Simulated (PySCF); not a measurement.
**One shape, several levels: doublet CH5N+**

We compute a comparison of 6 runs (U-wB97X-V/STO-6G, UM06-2X/STO-6G, UPBE/STO-6G, UPBE0/STO-6G, UCCSDT/STO-6G, UCCSD(T)/STO-6G) of doublet CH5N+. The job is set up through a Python script.

The calculation is run with PySCF 2.14.0.

2 further runs of the same task are left out: 2 set aside as unsound or not needed.

## (1) Starting point

CH5N+: 7 atoms, total charge +1, spin state doublet. SMILES of the parent species: `CN`. The shape is that of a PBE0-D4/def2-TZVP optimisation. That shape belongs to the parent species and isn't relaxed for this state.

Bond lengths: C1–N2 1.453 Å, C1–H3 1.100 Å, C1–H4 1.092 Å, C1–H5 1.092 Å, N2–H6 1.012 Å, N2–H7 1.012 Å. Angles: C1–N2–H6 110.6°, C1–N2–H7 110.6°, N2–C1–H3 115.4°, N2–C1–H4 109.4°, N2–C1–H5 109.4°, H6–N2–H7 106.7°, H3–C1–H4 107.7°, H3–C1–H5 107.7°, H4–C1–H5 106.9°.

## (2) A single-point energy at U-wB97X-V/STO-6G (run 1)

Input file calc.py:

```python
from pyscf import gto, dft

system = gto.M(
    atom='''
C       -0.473800      -0.138400      -0.281500
N        0.801600       0.390900       0.170500
H       -0.984400      -0.806400       0.427500
H       -0.327200      -0.690700      -1.212500
H       -1.150500       0.689300      -0.505500
H        1.448000      -0.360600       0.373500
H        0.686300       0.915800       1.027900
''',
    charge=1,
    verbose=3,
    basis='sto-6g',
    spin=1,
    max_memory=1860,
)

myscf = dft.UKS(system)
myscf.xc = 'wb97x-v'
myscf.grids.level = 5
myscf.nlcgrids.level = 1
myscf.conv_tol = 1e-10
myscf.kernel()
if not myscf.converged:
    myscf = myscf.newton().run(myscf.mo_coeff, myscf.mo_occ)

etot = myscf.e_tot
print('Final energy', etot)
```

Command:

```console
$ OMP_NUM_THREADS=1 python calc.py
```

The program printed:

```text
converged SCF energy = -95.2402296394001  <S^2> = 0.75261809  2S+1 = 2.0026164
Final energy -95.24022963940014
```

Wall time 48 s (1 thread of Intel Xeon Platinum 8259CL at 2.50GHz (Skylake/Cascade Lake), shared host); peak memory 0.19 GiB.

## (3) The energy at UM06-2X/STO-6G (run 2)

Input file calc.py:

```python
from pyscf import gto, dft

molecule = gto.M(
    atom='''
C       -0.473800      -0.138400      -0.281500
N        0.801600       0.390900       0.170500
H       -0.984400      -0.806400       0.427500
H       -0.327200      -0.690700      -1.212500
H       -1.150500       0.689300      -0.505500
H        1.448000      -0.360600       0.373500
H        0.686300       0.915800       1.027900
''',
    max_memory=1860,
    verbose=3,
    spin=1,
    basis='sto-6g',
    charge=1,
)

ks = dft.UKS(molecule, xc='m06-2x')
ks.grids.level = 5
ks.conv_tol = 1e-10
ks.kernel()
if not ks.converged:
    ks = ks.newton().run(ks.mo_coeff, ks.mo_occ)

e_final = ks.e_tot
print('E(%s) = %.9f' % ('M06-2X', e_final))
```

Command:

```console
$ OMP_NUM_THREADS=1 python calc.py
```

The program printed:

```text
WARN: HOMO -0.242239136331466 >= LUMO -0.242239136331467

converged SCF energy = -95.2107802864486  <S^2> = 0.75295253  2S+1 = 2.0029503
E(M06-2X) = -95.210780286
```

Wall time 11 s (1 thread of Intel Xeon Platinum 8259CL at 2.50GHz (Skylake/Cascade Lake), shared host); peak memory 0.2 GiB.

Runs 3 to 5 aren't shown in full; the table further down has their settings and results.

## (4) A single-point energy at UCCSD(T)/STO-6G (run 6)

Input file geometry.xyz:

```xyz
7
CH5N
C     -0.473800    -0.138400    -0.281500
N      0.801600     0.390900     0.170500
H     -0.984400    -0.806400     0.427500
H     -0.327200    -0.690700    -1.212500
H     -1.150500     0.689300    -0.505500
H      1.448000    -0.360600     0.373500
H      0.686300     0.915800     1.027900
```

Input file run.py:

```python
from pyscf import gto, cc

system = gto.M(
    atom='geometry.xyz',
    charge=1,
    basis='sto-6g',
    spin=1,
    verbose=3,
    max_memory=1860,
)

calc0 = system.UHF()
calc0.conv_tol = 1e-10
calc0.kernel()
if not calc0.converged:
    calc0 = calc0.newton().run(calc0.mo_coeff, calc0.mo_occ)

mycc = cc.CCSD(calc0, frozen=2)
mycc.kernel()
e_t = mycc.ccsd_t()
e_final = mycc.e_tot + e_t
print(f'total energy: {e_final:.8f} hartree')
```

Command:

```console
$ OMP_NUM_THREADS=1 python run.py
```

The program printed:

```text
converged SCF energy = -94.69181066029  <S^2> = 0.75943927  2S+1 = 2.0094171
E(UCCSD) = -94.82036315985853  E_corr = -0.1285524995685482
UCCSD(T) correction = -0.000764228344098251
total energy: -94.82112739 hartree
```

Wall time 1.4 s (1 thread of Intel Xeon Platinum 8259CL at 2.50GHz (Skylake/Cascade Lake), shared host); peak memory 0.12 GiB.

## (5) All runs side by side

```
run             level  nlc grid  integration grid  energy (Eh)  HOMO energy (eV)  LUMO energy (eV)   ⟨S²⟩  wall time
  1  U-wB97X-V/STO-6G         1                 5   -95.240230            -19.70             -9.26  0.753       48 s
  2    UM06-2X/STO-6G         –                 5   -95.210780            -18.53            -10.08  0.753       11 s
  3       UPBE/STO-6G         –                 5   -95.133700            -15.43            -13.04  0.752      6.9 s
  4      UPBE0/STO-6G         –                 5   -95.157189            -17.21            -11.51  0.753      7.2 s
  5     UCCSDT/STO-6G         –                 –   -94.821385            -21.18             -4.70  0.759      3.3 s
  6   UCCSD(T)/STO-6G         –                 –   -94.821127            -21.18             -4.70  0.759      1.4 s
```

## (6) What came out

| quantity | value |
| --- | --- |
| run 6: total energy | -94.82113 Eh |
| run 6: HOMO energy (Hartree–Fock orbitals) (highest over α and β) | -21.18 eV |
| run 6: LUMO energy (Hartree–Fock orbitals) (lowest over α and β) | -4.70 eV |
| run 6: correlation energy (2 core orbitals frozen) | -129.3 mEh |
| run 6: (T) correction | -0.76 mEh |
| run 6: ⟨S²⟩ of the reference determinant | 0.759 |
| run 6: T1 diagnostic | 0.012 |

In words: Totals of different functionals can't be ranked against each other. In runs 1, 2, 3, 4, 5, 6 the basis is minimal, so the values are rough. All runs together took 78 s, the longest 48 s.
